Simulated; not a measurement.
**One elementary step**

Start structure (C$_{2}$H$_{5}$FO, singlet), relaxed at PBE0-D4/def2-TZVP:

H1  (-0.421, 1.027, 0.504)
C2  (0.574, 0.584, 0.517)
C3  (0.618, -0.692, -0.243)
H4  (1.597, -1.206, -0.276)
O5  (-0.321, -1.195, -0.814)
H6  (-1.754, -0.381, -0.730)
F7  (-2.495, 0.193, -0.594)
H8  (1.307, 1.275, 0.090)
H9  (0.895, 0.394, 1.546)
(Å)

The step: C₂H₄O (CC=O) + HF → C₂H₄O (C=CO) + HF; bonds formed: H1–F7, O5–H6; bonds broken: H1–C2, H6–F7. Basis: def2-TZVPP and def2-QZVPP; cores frozen in the correlated methods. Extrapolation: Hartree–Fock as exp(−7.88 √X), correlation as X^−2.97. Energies below are by CCSD(T) at an estimated basis limit (MP2 extrapolated from triple and quadruple zeta, plus CCSD(T) − MP2 in triple zeta).

**Question.** What are the electronic barrier and the energy of the step, from the start structure to the end structure? (To be estimated.)

**Answer.** By the calculation: Barrier 171.6 kJ/mol; step energy 57.9 kJ/mol (uphill); reverse barrier, their difference, 113.7 kJ/mol. Barrier and step energy count from the start structure, the reverse barrier from the end structure.

The saddle point: One imaginary mode of 1499i cm⁻¹.
```
 pair  start (Å)  saddle (Å)  end (Å)
H1–F7       2.49        1.25     0.94
O5–H6       1.65        1.08     0.96
H1–C2       1.09        1.33     2.04
H6–F7       0.95        1.35     3.70
```

Zero-point energy (harmonic, PBE0-D4): ZPE is 180.5 kJ/mol at the start and 171.0 kJ/mol at the saddle, so the barrier goes from 171.6 to 162.1 kJ/mol.

No T1 diagnostic of these runs exceeds 0.019.

For scale, one of the runs: CCSD(T)/def2-TZVPP, 194 basis functions, launched by `dft run in.yaml --threads 4 --pin off --events-out ev --progress --plain --max-ram 9574MiB`. Time: 41 s of wall clock on 4 CPU threads of a Oxide Virtual Turin-like; the host was shared. Peak host memory: 2.4 GiB.
